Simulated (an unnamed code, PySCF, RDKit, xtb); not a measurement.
# CH2FS−: a search for the lowest isomer, part 2 of 2

Given the formula CH2FS− (charge -1) and nothing else, which arrangement of the atoms is the most stable in the gas at 298.15 K, and what are its properties?

xtb, the unnamed code and PySCF; isolated molecules. The steps go on from the part before.

### Step 13. Frequencies after a tight-binding relaxation (GFN2-xTB)

Input file start.xyz:

```xyz
5
c970a
C      0.798304    -1.402785     0.372412
F     -0.274671    -0.632927     0.998624
S      1.642883    -2.524549     1.467790
H      1.460903    -0.621202    -0.035413
H      0.284741    -1.917929    -0.456509
```

Started as:

```sh
xtb start.xyz --gfn 2 --ohess tight --chrg -1
```

The program printed, cut to the lines that bear on the results:

```text
* xtb version 6.7.1
[...]
          :  # basis functions                  20          :
[...]
          :  # electrons                        20          :
[...]
          :  Hamiltonian                  GFN2-xTB          :
[...]
          :  net charge                         -1          :
          :  unpaired electrons                  0          :
[...]
   *** convergence criteria satisfied after 11 iterations ***
[...]
   *** GEOMETRY OPTIMIZATION CONVERGED AFTER 7 ITERATIONS ***
[...]
   *** convergence criteria satisfied after 3 iterations ***
[...]
         ::                     SUMMARY                     ::
         :::::::::::::::::::::::::::::::::::::::::::::::::::::
         :: total energy             -11.345455489656 Eh    ::
         :: gradient norm              0.000054902784 Eh/a0 ::
         :: HOMO-LUMO gap              4.463812659518 eV    ::
         ::.................................................::
         :: SCC energy               -11.392202644331 Eh    ::
         :: -> isotropic ES            0.149425685148 Eh    ::
         :: -> anisotropic ES         -0.002621537648 Eh    ::
         :: -> anisotropic XC          0.002671883229 Eh    ::
         :: -> dispersion             -0.002102153026 Eh    ::
         :: repulsion energy           0.046747154674 Eh    ::
         :: add. restraining           0.000000000000 Eh    ::
         :: total charge              -1.000000000000 e     ::
         :::::::::::::::::::::::::::::::::::::::::::::::::::::
[...]
        10        2.0000           -0.1143001              -3.1103 (HOMO)
        11                          0.0497420               1.3535 (LUMO)
[...]
     #   Z          covCN         q      C6AA      α(0)
     1   6          3.599     0.223    17.617     6.072
     2   9          0.787    -0.323    12.585     4.191
     3  16          0.980    -0.848   179.618    22.668
     4   1          0.923    -0.026     3.557     2.950
     5   1          0.923    -0.026     3.557     2.950
[...]
          | TOTAL ENERGY              -11.345455489656 Eh   |
          | TOTAL ENTHALPY            -11.313081828648 Eh   |
          | TOTAL FREE ENERGY         -11.343259761737 Eh   |
          | GRADIENT NORM               0.000054909287 Eh/α |
[...]
```

Hardware: 2 threads of Arm Neoverse V1, shared host.

### Step 14. Electronic excitations (TD-B3LYP/def2-SVPD)

An in-house driver calls PySCF's response routines at TD-B3LYP/def2-SVPD; it has no typed input.

The program printed:

```text
coarse grid: 5040 points
cycle   1  E = -537.0435215766  dE =  2.053e-02  |g| = 5.461e-01  |ddm| = 2.382e+00
cycle   2  E = -536.9421075079  dE =  1.014e-01  |g| = 8.925e-01  |ddm| = 1.992e+00
cycle   3  E = -537.1264692762  dE = -1.844e-01  |g| = 5.139e-02  |ddm| = 1.236e+00
cycle   4  E = -537.1267885027  dE = -3.192e-04  |g| = 3.834e-02  |ddm| = 1.084e-01
cycle   5  E = -537.1271485655  dE = -3.601e-04  |g| = 5.577e-03  |ddm| = 4.925e-02
cycle   6  E = -537.1271556889  dE = -7.123e-06  |g| = 2.617e-03  |ddm| = 9.011e-03
final grid: 45304 points
cycle   7  E = -537.1822628787  dE = -6.281e-06  |g| = 6.110e-03  |ddm| = 2.594e-02
cycle   8  E = -537.1822498243  dE =  1.305e-05  |g| = 1.057e-02  |ddm| = 1.219e-02
cycle   9  E = -537.1822696789  dE = -1.985e-05  |g| = 3.557e-04  |ddm| = 7.373e-03
cycle  10  E = -537.1822697105  dE = -3.162e-08  |g| = 1.277e-04  |ddm| = 6.854e-04
cycle  11  E = -537.1822697150  dE = -4.452e-09  |g| = 3.778e-05  |ddm| = 1.705e-04
cycle  12  E = -537.1822697153  dE = -3.415e-10  |g| = 1.216e-05  |ddm| = 5.662e-05
converged SCF energy = -537.1822697153

Static polarisability (au): isotropic 56.797, principal 52.707 52.873 64.811

Singlet excitations
state   eV       nm        f      main configurations
  1   3.8160    324.9   0.00195   H->L 0.99
  2   4.2474    291.9   0.02803   H-1->L 0.99
  3   4.3558    284.6   0.05641   H->L+1 0.99
  4   4.6941    264.1   0.03306   H->L+2 0.92
  5   4.7589    260.5   0.00000   H->L+3 0.99
  6   4.7980    258.4   0.08855   H-1->L+1 0.98
  7   5.0098    247.5   0.00213   H-1->L+2 0.99
  8   5.3702    230.9   0.05865   H->L+4 0.82, H->L+5 0.16

Triplet excitations (Tamm-Dancoff, eV): 3.6975 4.1273 4.1511
```

The roots found:

| excited state | energy (eV) | strength |
| --- | --- | --- |
| 1 | 3.816 | 0.0019 |
| 2 | 4.247 | 0.0280 |
| 3 | 4.356 | 0.0564 |
| 4 | 4.694 | 0.0331 |
| 5 | 4.759 | 0.0000 |
| 6 | 4.798 | 0.0886 |
| 7 | 5.010 | 0.0021 |
| 8 | 5.370 | 0.0587 |

### Step 15. NMR shieldings (GIAO PBE0/pcSseg-1)

An in-house driver calls PySCF's response routines at GIAO PBE0/pcSseg-1; it has no typed input.

The program printed:

```text
coarse grid: 5040 points
cycle   1  E = -536.9450494223  dE =  4.360e-02  |g| = 5.793e-01  |ddm| = 1.892e+00
cycle   2  E = -536.9176254492  dE =  2.742e-02  |g| = 7.663e-01  |ddm| = 1.330e+00
cycle   3  E = -537.0210886700  dE = -1.035e-01  |g| = 8.899e-02  |ddm| = 6.333e-01
cycle   4  E = -537.0230283618  dE = -1.940e-03  |g| = 2.838e-02  |ddm| = 1.116e-01
cycle   5  E = -537.0231744408  dE = -1.461e-04  |g| = 1.936e-03  |ddm| = 2.067e-02
cycle   6  E = -537.0231749658  dE = -5.250e-07  |g| = 1.073e-03  |ddm| = 2.799e-03
final grid: 45304 points
cycle   7  E = -537.0501292304  dE = -1.538e-05  |g| = 5.353e-03  |ddm| = 1.246e-02
cycle   8  E = -537.0501232670  dE =  5.963e-06  |g| = 7.692e-03  |ddm| = 8.145e-03
cycle   9  E = -537.0501350548  dE = -1.179e-05  |g| = 4.633e-04  |ddm| = 5.224e-03
cycle  10  E = -537.0501350968  dE = -4.197e-08  |g| = 1.096e-04  |ddm| = 5.365e-04
cycle  11  E = -537.0501350986  dE = -1.841e-09  |g| = 4.692e-05  |ddm| = 1.309e-04
cycle  12  E = -537.0501350992  dE = -5.168e-10  |g| = 1.016e-05  |ddm| = 6.401e-05
converged SCF energy = -537.0501350992

GIAO shielding tensors (ppm)
atom      isotropic    diamagn.    paramagn.     s11        s22        s33       span
  0 C       75.369     239.854    -164.485     -4.816     84.992    145.932    150.748
  1 F      341.318     478.616    -137.298    270.052    315.701    438.201    168.149
  2 S      574.624    1055.348    -480.724    325.565    599.712    798.596    473.031
  3 H       24.903      29.301      -4.398     17.513     26.696     30.501     12.988
  4 H       24.903      28.832      -3.928     17.513     26.696     30.501     12.987
```

Isotropic shieldings, averaged over atoms that the bond graph makes equivalent (absolute, not shifts):

| atoms | shielding (ppm) |
| --- | --- |
| C1 | 75.4 |
| F2 | 341.3 |
| S3 | 574.6 |
| H4, H5 | 24.90 |

### Step 16. One electron fewer at the same geometry (PBE0/def2-TZVPD)

Input file input.yaml:

```yaml
crystal:
  periodic: [false, false, false]
  atoms:
    - {symbol: C, position_ang: [0.798304, -1.402785, 0.372412]}
    - {symbol: F, position_ang: [-0.274671, -0.632927, 0.998624]}
    - {symbol: S, position_ang: [1.642883, -2.524549, 1.467790]}
    - {symbol: H, position_ang: [1.460903, -0.621202, -0.035413]}
    - {symbol: H, position_ang: [0.284741, -1.917929, -0.456509]}
basis:
  gaussian:
    orbitals: def2-TZVPD
magnetization:
  spin_polarized: true
  initial_magnetization: 1
hamiltonian:
  xc: {name: PBE0}
```

Started as:

```sh
dft run input.yaml --threads 2 --pin off --max-ram 4350MiB --events-out events.jsonl --progress --plain --runs-dir runs
```

The program printed:

```text
Warning: RAYON_NUM_THREADS=2 ignored (pool sized by the plan → 2); use --threads N
Functional definition: PBE0
  name "PBE0"
  parameter a = 0.25
  parameter kappa = 0.804
  parameter beta = 0.06672455060314922
  exchange = (1 - a)*pbe_x(kappa = kappa, mu = beta*pi^2/3) + a*exact_x
  correlation = pbe_c(beta = beta)
788 factors; their error is unknown
mean field evaluation 1: about -14612.5302 eV, gradient 2.3e1 eV
mean field evaluation 2: about -14610.2798 eV, gradient 3.3e1 eV
mean field evaluation 4: about -14614.6158 eV, gradient 2.2e0 eV
mean field evaluation 8: about -14614.6355 eV, gradient 3.8e-2 eV
mean field evaluation 16: about -14614.6644 eV, gradient 7.8e-5 eV
mean field -14614.66440329 eV, -537.0790106457 hartree, gradient 2.0e-5 eV, S^2 0.755599; 1 other end points of the search recorded, 0 dependent functions left out
reference -14614.66444454 eV, -537.0790121615 hartree; 17, 16 occupied and 124, 125 virtual orbitals, 788 factors
Total energy: -14614.66444454 eV, -537.0790121615 hartree
```

Wall time 9 s (2 threads of Arm Neoverse V1, shared host).

Difference from the parent: 2.34 eV.

### Step 17. The triplet at the same geometry (PBE0/def2-TZVPD)

Edit input.yaml of step 16 so:

```diff
@@ -11,5 +11,6 @@
     orbitals: def2-TZVPD
+total_charge: -1
 magnetization:
   spin_polarized: true
-  initial_magnetization: 1
+  initial_magnetization: 2
 hamiltonian:
```

Started as:

```sh
dft run input.yaml --threads 2 --pin off --max-ram 4350MiB --events-out events.jsonl --progress --plain --runs-dir runs
```

The program printed, cut to the lines that bear on the results:

```text
Warning: RAYON_NUM_THREADS=2 ignored (pool sized by the plan → 2); use --threads N
Functional definition: PBE0
  name "PBE0"
[...]
788 factors; their error is unknown
[...]
mean field -14613.60995418 eV, -537.0402603557 hartree, gradient 1.1e-5 eV, S^2 2.005491; 10 other end points of the search recorded, 0 dependent functions left out
reference -14613.60998533 eV, -537.0402615002 hartree; 18, 16 occupied and 123, 125 virtual orbitals, 788 factors
Total energy: -14613.60998533 eV, -537.0402615002 hartree
```

It took 27 s on 2 threads of Arm Neoverse V1, shared host.

It lies 3.39 eV above the singlet.

### Step 18. Stability of the closed-shell solution (PBE0/def2-SVP)

Input file input.xyz:

```xyz
5
CH2FS
C      0.798304    -1.402785     0.372412
F     -0.274671    -0.632927     0.998624
S      1.642883    -2.524549     1.467790
H      1.460903    -0.621202    -0.035413
H      0.284741    -1.917929    -0.456509
```

Input file calc.py:

```python
# FC[S-]
from pyscf import gto, dft

mol = gto.M(
    atom='input.xyz',
    verbose=3,
    spin=0,
    max_memory=3100,
    basis='def2-svp',
    charge=-1,
)

mf = dft.RKS(mol, xc='pbe0')
mf = mf.density_fit(auxbasis='def2-universal-jkfit')
mf.max_cycle = 100
mf.grids.level = 3
mf.kernel()
if not mf.converged:
    mf = mf.newton().run(mf.mo_coeff, mf.mo_occ)

energy = mf.e_tot
print(f'total energy: {energy:.8f} hartree')
mo_i, mo_e, stable_i, stable_e = mf.stability(internal=True, external=True, return_status=True)
print('stable: internal', stable_i, 'external', stable_e)
```

Started as:

```sh
OMP_NUM_THREADS=2 python calc.py
```

The program printed:

```text
converged SCF energy = -536.830876173087
total energy: -536.83087617 hartree
<class 'pyscf.df.df_jk.DFRKS'> wavefunction is stable in the internal stability analysis
<class 'pyscf.df.df_jk.DFRKS'> wavefunction is stable in the real -> complex stability analysis
<class 'pyscf.df.df_jk.DFRKS'> wavefunction is stable in the RHF/RKS -> UHF/UKS stability analysis
stable: internal True external True
```

### Step 19. Outcome

What follows sums up all 2 parts.

| quantity | value |
| --- | --- |
| lowest structure found | FC[S-], singlet, Cs |
| next finalist | C=S.[F-], singlet, 20.2 kcal/mol higher in G |
| share at equilibrium, among the finalists | 100.0 % |
| funnel | 10 starts, 6 minima at GFN2-xTB, 8 screening runs, 3 relaxed, 3 ranked |
| harmonic wavenumbers, lowest and highest (B3LYP-D3(BJ)/def2-SVPD) | 354 and 3032 cm⁻¹ |
| rotational constants, same geometry | 1.419, 0.1779, 0.1631 cm⁻¹ |
| HOMO energy (PBE0/def2-TZVPD) | -0.23 eV |
| LUMO energy (PBE0/def2-TZVPD) | 4.21 eV |
| HOMO–LUMO gap (to an unbound level, set by the basis) (PBE0/def2-TZVPD) | 4.44 eV |
| lowest excitation (TD-B3LYP/def2-SVPD) | 3.82 eV (f = 0.002) |
| strongest of the states computed, same level | 4.80 eV (f = 0.089) |
| lowest triplet excitation, same level, Tamm-Dancoff | 3.70 eV |
| vertical detachment energy | 2.34 eV |
| vertical triplet less singlet | +3.39 eV |

What this shows: The lowest structure found is `FC[S-]`. Among the finalists first place is clear (20.2 kcal/mol); structures outside the list aren't covered. GFN2-xTB, HF/STO-3G, r2SCAN-D4/def2-SVPD, B3LYP-D3(BJ)/def2-SVPD, HF/def2-TZVPPD and MP2/def2-TZVPPD already put its bonding pattern lowest among the structures in one piece. In an anion, excitations above the detachment energy lie in the continuum and hang on the basis, so they needn't be bound states. The search is not exhaustive (a finite list of starts, one conformer a finalist), so a lower isomer can't be ruled out.
